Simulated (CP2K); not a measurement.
**BH2S (SMILES [BH]S) at UPBE0-D3(BJ)/ccGRB-D (core potential, ngrids 4, three body dispersion yes)**

What is the energy change on altering one bond length of BH2S at UPBE0-D3(BJ)/ccGRB-D (core potential, ngrids 4, three body dispersion yes)? 

Program for the calculation: CP2K 2026.2.

1 further run of the same task is left out (it didn't finish).

**1. The structure to begin with**

BH2S: 4 atoms, total charge 0, spin state doublet. As SMILES, `[BH]S`. Geometry: relaxed at GFN2-xTB.

Bond lengths: B1–S2 1.721 Å, B1–H3 1.159 Å, S2–H4 1.355 Å. Angles: B1–S2–H4 103.9°, S2–B1–H3 129.6°.

**2. Energy and forces at UPBE0-D3(BJ)/ccGRB-D (core potential, ngrids 4, three body dispersion yes)**

File molecule.inp:

```
&GLOBAL
    PROJECT_NAME molecule
    RUN_TYPE ENERGY_FORCE
    PRINT_LEVEL MEDIUM
&END GLOBAL

&FORCE_EVAL
    METHOD QS
    &DFT
        BASIS_SET_FILE_NAME BASIS_ccGRB_UZH
        POTENTIAL_FILE_NAME POTENTIAL_UZH
        MULTIPLICITY 2
        SPIN_POLARIZED T
        # Quickstep
        &QS
            METHOD GAPW_XC
            EPS_DEFAULT 1.0E-10
        &END QS
        &MGRID
            CUTOFF 250
            REL_CUTOFF 50
            NGRIDS 4
        &END MGRID
        &POISSON
            PERIODIC NONE
            POISSON_SOLVER MULTIPOLE
        &END POISSON
        # self-consistent field
        &SCF
            SCF_GUESS ATOMIC
            EPS_SCF 1.0E-06
            MAX_SCF 40
            &OT
                MINIMIZER CG
                PRECONDITIONER FULL_SINGLE_INVERSE
            &END OT
            &OUTER_SCF
                EPS_SCF 1.0E-06
                MAX_SCF 5
            &END OUTER_SCF
        &END SCF
        # exchange and correlation
        &XC
            &XC_FUNCTIONAL
                &PBE
                    SCALE_X 0.75
                    SCALE_C 1.0
                &END PBE
            &END XC_FUNCTIONAL
            &HF
                FRACTION 0.25
                &SCREENING
                    EPS_SCHWARZ 1.0E-09
                &END SCREENING
                &MEMORY
                    MAX_MEMORY 1050
                &END MEMORY
            &END HF
            &VDW_POTENTIAL
                POTENTIAL_TYPE PAIR_POTENTIAL
                &PAIR_POTENTIAL
                    TYPE DFTD3(BJ)
                    PARAMETER_FILE_NAME dftd3.dat
                    REFERENCE_FUNCTIONAL PBE0
                    R_CUTOFF 15
                    CALCULATE_C9_TERM T
                &END PAIR_POTENTIAL
            &END VDW_POTENTIAL
        &END XC
        # extra output
        &PRINT
            &MOMENTS
                PERIODIC F
                REFERENCE COM
                MAX_MOMENT 1
            &END MOMENTS
            &MO_CUBES
                NLUMO 5
                NHOMO -1
                WRITE_CUBE F
            &END MO_CUBES
            &HIRSHFELD OFF
            &END HIRSHFELD
        &END PRINT
    &END DFT
    # structure
    &SUBSYS
        # vacuum box
        &CELL
            ABC 8 9.6 9
            PERIODIC NONE
        &END CELL
        &COORD
            B      0.385960    -0.347990     0.780090
            S     -0.038390     1.109810    -0.031020
            H      0.247360    -1.448620     0.442720
            H     -0.594920     0.686800    -1.191790
        &END COORD
        &TOPOLOGY
            &CENTER_COORDINATES
            &END CENTER_COORDINATES
        &END TOPOLOGY
        &KIND B
            BASIS_SET ccGRB-D-q3
            POTENTIAL GTH-PBE0-q3
        &END KIND
        &KIND S
            BASIS_SET ccGRB-D-q6
            POTENTIAL GTH-PBE0-q6
        &END KIND
        &KIND H
            BASIS_SET ccGRB-D-q1
            POTENTIAL GTH-PBE0-q1
        &END KIND
    &END SUBSYS
    &PRINT
        &FORCES ON
        &END FORCES
    &END PRINT
&END FORCE_EVAL
```

Launch:

```bash
$ OMP_NUM_THREADS=1 cp2k.psmp molecule.inp > molecule.out
```

Output:

```text
CP2K| version string:                                       CP2K version 2026.2
[...]
 GLOBAL| Method name                                                        CP2K
[...]
 GLOBAL| Run type                                                   ENERGY_FORCE
[...]
 DFT| Spin unrestricted (spin-polarized) Kohn-Sham calculation               UKS
 DFT| Multiplicity                                                             2
[...]
 DFT| Charge                                                                   0
[...]
 FUNCTIONAL| PBE:
[...]
 QS| Method:                                                             GAPW_XC
[...]
 QS| Density cutoff [a.u.]:                                                125.0
[...]
 QS| Relative density cutoff [a.u.]:                                        25.0
[...]
                             - Atoms:                                          4
[...]
                             - Spherical basis functions:                     36
[...]
 Number of electrons:                                                          6
[...]
     1 OT CG       0.80E-01    1.0     0.13131891       -12.5504223364 -1.26E+01
[...]
    39 OT CG       0.25E+00    0.8     0.00000094       -14.1291169962 -7.57E-11
  *** SCF run converged in    39 steps ***
[...]
  Overlap energy of the core charge distribution:               0.00000165830085
  Self energy of the core charge distribution:                -33.08304658722901
  Core Hamiltonian energy:                                      8.26104048791341
  Hartree energy:                                              14.64430855813836
  Exchange-correlation energy:                                 -3.02147279608770
  Hartree-Fock Exchange energy:                                -0.90502630470681
  Dispersion energy:                                           -0.00179682208583
[...]
                     Mulliken Population Analysis
 #  Atom  Element  Kind  Atomic population (alpha,beta) Net charge  Spin moment
       1     B        1         2.101238     1.140919    -0.242156     0.960319
       2     S        2         2.945466     2.992981     0.061552    -0.047515
       3     H        3         0.443439     0.433598     0.122963     0.009842
       4     H        3         0.509857     0.432502     0.057641     0.077354
 # Total charge and spin        6.000000     5.000000    -0.000000     1.000000
[...]
  Dipole moment [Debye]
    X= -0.6498727E+00 Y= -0.2679645E+00 Z= -0.1344624E+01  Total=      1.5172847
[...]
 HOMO - LUMO gap [eV] :    7.160782
[...]
 ENERGY| Total FORCE_EVAL ( QS ) energy [hartree]            -14.129116996198432
 FORCES| Atomic forces [hartree/bohr]
 FORCES|   Atom     x               y               z               |f|
 FORCES|      1  8.16035618E-03  4.50099373E-03  1.69764776E-02   1.93662374E-02
 FORCES|      2 -2.35230719E-04  3.52314501E-02  1.11480319E-03   3.52498681E-02
 FORCES|      3 -2.57041794E-03 -3.21070804E-02 -6.65401648E-03   3.28899315E-02
 FORCES|      4 -5.31499356E-03 -7.57808987E-03 -1.13719380E-02   1.46627957E-02
 FORCES| Sum     3.97139592E-05  4.72735895E-05  6.53263520E-05
 FORCES| Total atomic force                                       8.98861674E-05
[...]
```

It took 51 s on 1 thread of Arm Neoverse V2, shared host; peak memory 0.52 GiB.

**3. The distorted shape at the same level**

File gas.inp:

```
&GLOBAL
    PROJECT gas
    RUN_TYPE ENERGY_FORCE
    PRINT_LEVEL MEDIUM
&END GLOBAL
&FORCE_EVAL
    METHOD QUICKSTEP
    &DFT
        BASIS_SET_FILE_NAME BASIS_ccGRB_UZH
        POTENTIAL_FILE_NAME POTENTIAL_UZH
        MULTIPLICITY 2
        LSD T
        &QS
            METHOD GAPW_XC
            EPS_DEFAULT 1.0E-10
        &END QS
        ! plane-wave cutoff in Ry
        &MGRID
            CUTOFF 250
            REL_CUTOFF 50
            NGRIDS 4
        &END MGRID
        ! no periodic images
        &POISSON
            PERIODIC NONE
            POISSON_SOLVER MULTIPOLE
        &END POISSON
        &SCF
            SCF_GUESS ATOMIC
            EPS_SCF 1.0E-06
            MAX_SCF 40
            &OT
                MINIMIZER CG
                PRECONDITIONER FULL_SINGLE_INVERSE
            &END OT
            &OUTER_SCF
                EPS_SCF 1.0E-06
                MAX_SCF 5
            &END OUTER_SCF
        &END SCF
        ! exchange and correlation
        &XC
            &XC_FUNCTIONAL
                &PBE
                    SCALE_X 0.75
                    SCALE_C 1.0
                &END PBE
            &END XC_FUNCTIONAL
            ! exact exchange
            &HF
                FRACTION 0.25
                &SCREENING
                    EPS_SCHWARZ 1.0E-09
                &END SCREENING
                &MEMORY
                    MAX_MEMORY 1050
                &END MEMORY
            &END HF
            &VDW_POTENTIAL
                POTENTIAL_TYPE PAIR_POTENTIAL
                &PAIR_POTENTIAL
                    TYPE DFTD3(BJ)
                    PARAMETER_FILE_NAME dftd3.dat
                    REFERENCE_FUNCTIONAL PBE0
                    R_CUTOFF 15
                    CALCULATE_C9_TERM T
                &END PAIR_POTENTIAL
            &END VDW_POTENTIAL
        &END XC
        &PRINT
            &MOMENTS
                PERIODIC F
                REFERENCE COM
                MAX_MOMENT 1
            &END MOMENTS
            &MO_CUBES
                NLUMO 5
                NHOMO -1
                WRITE_CUBE F
            &END MO_CUBES
            &HIRSHFELD OFF
            &END HIRSHFELD
        &END PRINT
    &END DFT
    ! atoms, cell and kinds
    &SUBSYS
        &CELL
            ABC 8 10.7 9
            PERIODIC NONE
        &END CELL
        &COORD
            B      0.524563     0.752661     1.117466
            S      0.100213     2.210461     0.306356
            H      0.247360    -1.448620     0.442720
            H     -0.456317     1.787451    -0.854414
        &END COORD
        &TOPOLOGY
            &CENTER_COORDINATES
            &END CENTER_COORDINATES
        &END TOPOLOGY
        &KIND B
            BASIS_SET ccGRB-D-q3
            POTENTIAL GTH-PBE0-q3
        &END KIND
        &KIND S
            BASIS_SET ccGRB-D-q6
            POTENTIAL GTH-PBE0-q6
        &END KIND
        &KIND H
            BASIS_SET ccGRB-D-q1
            POTENTIAL GTH-PBE0-q1
        &END KIND
    &END SUBSYS
    &PRINT
        &FORCES ON
        &END FORCES
    &END PRINT
&END FORCE_EVAL
```

Launch:

```bash
$ OMP_NUM_THREADS=1 cp2k.psmp gas.inp > gas.out
```

Output (excerpt; [...] marks lines left out):

```text
CP2K| version string:                                       CP2K version 2026.2
[...]
 GLOBAL| Method name                                                        CP2K
[...]
 GLOBAL| Run type                                                   ENERGY_FORCE
[...]
 DFT| Spin unrestricted (spin-polarized) Kohn-Sham calculation               UKS
 DFT| Multiplicity                                                             2
[...]
 DFT| Charge                                                                   0
[...]
 FUNCTIONAL| PBE:
[...]
 QS| Method:                                                             GAPW_XC
[...]
 QS| Density cutoff [a.u.]:                                                125.0
[...]
 QS| Relative density cutoff [a.u.]:                                        25.0
[...]
                             - Atoms:                                          4
[...]
                             - Spherical basis functions:                     36
[...]
 Number of electrons:                                                          6
[...]
     1 OT CG       0.80E-01    1.0     0.11402473       -12.4827306555 -1.25E+01
[...]
    10 OT CG       0.46E+00    0.9     0.00000061       -14.0124575389 -1.69E-10
  *** SCF run converged in    10 steps ***
[...]
  Overlap energy of the core charge distribution:               0.00000025271671
  Self energy of the core charge distribution:                -33.08304658722901
  Core Hamiltonian energy:                                      8.00266509647904
  Hartree energy:                                              14.87052505543578
  Exchange-correlation energy:                                 -2.91243568485874
  Hartree-Fock Exchange energy:                                -0.86740519934916
  Dispersion energy:                                           -0.00208210042886
[...]
                     Mulliken Population Analysis
 #  Atom  Element  Kind  Atomic population (alpha,beta) Net charge  Spin moment
       1     B        1         1.690179     1.423573    -0.113753     0.266606
       2     S        2         2.949372     2.974171     0.076457    -0.024798
       3     H        3         0.888705     0.168511    -0.057217     0.720194
[...]
  Dipole moment [Debye]
    X= -0.8799591E+00 Y=  0.1836096E+01 Z= -0.1718560E+01  Total=      2.6643997
[...]
 HOMO - LUMO gap [eV] :    4.991300
[...]
 ENERGY| Total FORCE_EVAL ( QS ) energy [hartree]            -14.012457538974177
[...]
```

Wall time 71 s (1 thread of Arm Neoverse V2, shared host); peak memory 0.56 GiB.

**4. What came out**

At UPBE0-D3(BJ)/ccGRB-D (core potential, ngrids 4, three body dispersion yes):

| quantity | value |
| --- | --- |
| first shape: total energy | -14.12912 Eh |
| first shape: dipole moment | 1.52 D |
| first shape: HOMO energy (highest over α and β) | -6.25 eV |
| first shape: LUMO energy (lowest over α and β) | -1.44 eV |
| first shape: dispersion energy | -4.72 kJ/mol |
| first shape: ⟨S²⟩ | 0.755 |
| first shape: largest force on an atom | 1.813 eV/Å |
| distorted shape: total energy | -14.01246 Eh |
| distorted shape: dipole moment | 2.66 D |
| distorted shape: HOMO energy (highest over α and β) | -6.82 eV |
| distorted shape: LUMO energy (lowest over α and β) | -2.30 eV |
| distorted shape: dispersion energy | -5.47 kJ/mol |
| distorted shape: ⟨S²⟩ | 0.955 |
| distorted shape: largest force on an atom | 3.792 eV/Å |
| energy change with the B1–H3 bond stretched from 1.159 to 2.319 Å | 3.174 eV |

What this shows: With the B1–H3 bond stretched from 1.159 to 2.319 Å the energy rises by 3.17 eV (73 kcal/mol). The first shape isn't relaxed at this level, so the change isn't measured from a minimum. The largest force (first shape) is 1.81 eV/Å: the shape isn't a stationary point for this species at this level. ⟨S²⟩ (distorted shape) is 0.96 where a pure doublet has 0.75: the reference is spin-contaminated.
